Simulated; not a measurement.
Ideal-gas functions of C₂HF₂N, SMILES `N#CC(F)F` at 600 K and 1 bar, from a frequency run at PBE0-D4/def2-TZVP.

Molar mass 77.03 g/mol, point group Cs (symmetry number 1), electronic degeneracy 1, moments of inertia 50.395, 122.671, 163.042 u Å². Harmonic wavenumbers (cm⁻¹, unscaled): 196, 261, 480, 584, 654, 952, 1149, 1161, 1369, 1396, 2403, 3094.

Use S(trans) = R[1.5 ln M + 2.5 ln T − 1.1517]; rotational temperatures θ = 24.2544 K / I; S(rot) = R[ln(√π/σ · √(T³/θAθBθC)) + 1.5]; for each mode x = 1.438777 ν̃/T, S = R[x/(eˣ − 1) − ln(1 − e⁻ˣ)] and H = RT x/(eˣ − 1); 1 cm⁻¹ = 0.0119627 kJ/mol; R = 8.31446 J/(mol·K).

By hand: the entropy, in J/(mol·K).

Translation 177.6. Rotation: θ = 0.4813, 0.1977, 0.1488 K, giving 114.7. Vibration, mode by mode: 14.67, 12.35, 7.59, 6.16, 5.38, 3.05, 2.10, 2.05, 1.38, 1.31, 0.18, 0.04, in all 56.3. Electronic 0.0. Sum 348.6 J/(mol·K).

By hand: H − E and G − E in kJ/mol, counted from the electronic energy.

Zero-point energy ½ × 13699 × 0.0119627 = 81.9; thermal vibration 19.0; translation, rotation and pV give 4 RT = 20.0. H − E = 120.9 kJ/mol, and G − E = 120.9 − 600 × 348.6/1000 = -88.3 kJ/mol.

Vibration gives 16 % of the entropy.

Wall-clock times of runs on this molecule (6 atoms): PBE0-D4/def2-TZVP relaxation, 8 s; PBE0-D4/def2-TZVP vibrational analysis, 26 s. They ran on 4 threads of Intel Xeon Platinum 8488C. The hosts were shared, and the program was a development build.
